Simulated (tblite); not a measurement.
**C2HFO2 (SMILES O=C=C(O)F) at IPEA1-xTB**

Aim: the vertical singlet–triplet gap of C2HFO2 at IPEA1-xTB, from 2 runs. 

The calculation is run with tblite 0.8.0.

21 further runs of the same task are left out: 21 set aside as unsound or not needed.

### 1 The structure to begin with

C2HFO2 has 6 atoms, charge 0, and is taken as a singlet. SMILES: `O=C=C(O)F`. Geometry: relaxed at GFN2-xTB. This is one conformer, not always the lowest.

Bond lengths: O1–C2 1.168 Å, C2–C3 1.308 Å, C3–O4 1.361 Å, C3–F5 1.361 Å, O4–H6 0.965 Å. Angles: O1–C2–C3 178.8°, C2–C3–O4 125.2°, C2–C3–F5 119.5°, O4–C3–F5 115.3°, C3–O4–H6 107.9°.

### 2 Energy and forces at IPEA1-xTB

The input, job.py:

```python
import json
import numpy as np
from ase import Atoms
from ase.units import Bohr
from tblite.ase import TBLite
from ase.units import kJ, mol as mol_
from ase.units import Debye

mol = Atoms(["O", "C", "C", "O", "F", "H"], positions=Bohr * np.array([
    [1.911723, -4.051138, 0.309046],
    [1.067034, -2.016678, 0.164104],
    [0.143071, 0.266546, -0.043955],
    [-2.359871, 0.859618, -0.028894],
    [1.746466, 2.267823, -0.251976],
    [-2.508441, 2.673830, -0.148325],
]))
start = mol.get_positions()

mol.calc = TBLite(method="IPEA1-xTB", accuracy=0.1, spin_polarization=1.0, verbosity=0)
print(f"Energy: {mol.get_potential_energy() / (kJ / mol_):.6f} kJ/mol")
print(f"Dipole: {np.linalg.norm(mol.get_dipole_moment()) / Debye:.4f} D")
print("Charges:", np.round(mol.get_charges(), 4))
print("Forces (eV/angstrom):")
for a, F in zip(mol, mol.get_forces()):
    print(f"{a.symbol:<2} {F[0]:11.6f} {F[1]:11.6f} {F[2]:11.6f}")
json.dump(dict(energy=mol.get_potential_energy(), forces=mol.get_forces().tolist(), dipole=mol.get_dipole_moment().tolist(), charges=mol.get_charges().tolist(),
               symbols=mol.get_chemical_symbols(), start=start.tolist(), final=mol.positions.tolist()), open("results.json", "w"))
```

Command:

```sh
$ python job.py
```

Output:

```text
Energy: -52865.552765 kJ/mol
Dipole: 1.9434 D
Charges: [-0.1705  0.1938  0.1623 -0.2828 -0.1703  0.2675]
Forces (eV/angstrom):
O    -0.043040    0.178857   -0.029018
C    -0.084704    0.403569    0.008160
C     0.139298   -0.253324   -0.023931
O     0.171281    0.081092   -0.015805
F    -0.055654   -0.355028    0.037487
H    -0.127181   -0.055166    0.023107
```

Wall time 0.65 s (1 thread of Intel Xeon at 2.70GHz, shared host).

### 3 The triplet, same level

The input, job.py:

```python
import json
import numpy as np
from tblite.interface import Calculator

symbols = ["O", "C", "C", "O", "F", "H"]
numbers = np.array([8, 6, 6, 8, 9, 1])
positions = np.array([
    [1.011640, -2.143770, 0.163540],
    [0.564650, -1.067180, 0.086840],
    [0.075710, 0.141050, -0.023260],
    [-1.248790, 0.454890, -0.015290],
    [0.924190, 1.200080, -0.133340],
    [-1.327410, 1.414930, -0.078490],
]) / 0.5291772

tb = Calculator("IPEA1-xTB", numbers, positions, charge=0, uhf=2)
tb.set("verbosity", 0)
tb.set("accuracy", 0.1)
tb.add("spin-polarization", 1.0)
sp = tb.singlepoint()

print(f"E(total): {sp.get('energy'):.8f} Eh")
eps = np.atleast_2d(sp.get("orbital-energies")) * 27.211386
occ = np.atleast_2d(sp.get("orbital-occupations"))
filled = occ.sum(axis=0) if eps.shape[0] == 1 else occ[0]
homo = np.nonzero(filled > 0.5)[0].max()
print("  MO   occupation   energy/eV")
for i in range(max(0, homo - 4), min(eps.shape[1], homo + 5)):
    print(f"{i + 1:4d} {filled[i]:10.4f} {eps[0, i]:12.4f}")
mu = sp.get("dipole") * 2.541746
print(f"Dipole moment: {np.linalg.norm(mu):.4f} D, components " + " ".join(f"{c:.4f}" for c in mu))
q = sp.get("charges")
g = sp.get("gradient")
print("atom     charge      dE/dx        dE/dy        dE/dz   (Eh/bohr)")
for i, s in enumerate(symbols):
    print(f"{s:<2}{i + 1:<3} {q[i]:9.4f} {g[i, 0]:12.7f} {g[i, 1]:12.7f} {g[i, 2]:12.7f}")
print(f"gradient norm {np.linalg.norm(g):.6f} Eh/bohr")
out = {k: np.asarray(sp.get(k)).tolist() for k in ("energy", "gradient", "charges", "dipole", "orbital-energies", "orbital-occupations")}
out.update(symbols=symbols, positions=(positions * 0.529177210903).tolist())
json.dump(out, open("results.json", "w"))
```

Command:

```sh
$ python job.py
```

Output:

```text
E(total): -20.05550105 Eh
  MO   occupation   energy/eV
  11     1.0000     -16.3567
  12     1.0000     -15.6376
  13     1.0000     -15.5974
  14     1.0000     -10.8642
  15     1.0000      -8.2416
  16     0.0000      -7.6962
  17     0.0000      -6.3864
  18     0.0000      -4.2608
  19     0.0000      -1.0107
Dipole moment: 2.2400 D, components -0.7965 2.0898 -0.1262
atom     charge      dE/dx        dE/dy        dE/dz   (Eh/bohr)
O 1     -0.1866   -0.0285523    0.0380948   -0.0028197
C 2      0.1470    0.0267999   -0.0017480    0.0000043
C 3      0.2093    0.0500168   -0.0503781    0.0026869
O 4     -0.2502   -0.0658474    0.0147899    0.0000682
F 5     -0.1503    0.0101303    0.0071676   -0.0007207
H 6      0.2308    0.0074528   -0.0079263    0.0007809
gradient norm 0.113449 Eh/bohr
```

It took 0.33 s on 1 thread of Intel Xeon at 2.70GHz, shared host.

### 4 What came out

Level: IPEA1-xTB.

| quantity | value |
| --- | --- |
| singlet: total energy | -20.13543 Eh |
| singlet: dipole moment | 1.94 D |
| singlet: largest force on an atom | 0.412 eV/Å |
| triplet: total energy | -20.05550 Eh |
| triplet: dipole moment | 2.24 D |
| triplet: HOMO energy (as the program lists it) | -8.24 eV |
| triplet: LUMO energy (as the program lists it) | -7.70 eV |
| triplet: largest force on an atom | 3.653 eV/Å |
| vertical energy of the triplet above the singlet | 2.175 eV |

At this shape the triplet lies 2.17 eV (50 kcal/mol) above the singlet. The largest force (singlet) is 0.41 eV/Å: the shape isn't a stationary point for this species at this level.
